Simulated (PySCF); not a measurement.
PySCF input:

```python
from pyscf import gto, scf, dft

mol = gto.M(
    atom='''
    C    -0.52121597    0.09785177    0.02418323
    O     0.77519218   -0.14553262   -0.03596714
    H    -1.01292923    0.00621803    1.05553155
    H    -0.86240922    1.14299440   -0.30004212
    H    -1.19890323   -0.57206207   -0.61285166
    ''',
    basis='def2-tzvpd',
    charge=-1,
    spin=0,
    verbose=4,
)

mf = dft.RKS(mol, xc='pw6b95').density_fit(auxbasis='def2-universal-jkfit')
mf.grids.level = 3
mf.conv_tol = 1e-9
mf.max_cycle = 100
mf.max_memory = 1500
mf.kernel()
if not mf.converged:
    mf = mf.newton()
    mf.kernel(mf.make_rdm1())
mf.analyze()
```

### Question
What final total energy does it print?

### Answer
-115.28123 Eh (PW6B95/def2-TZVPD).
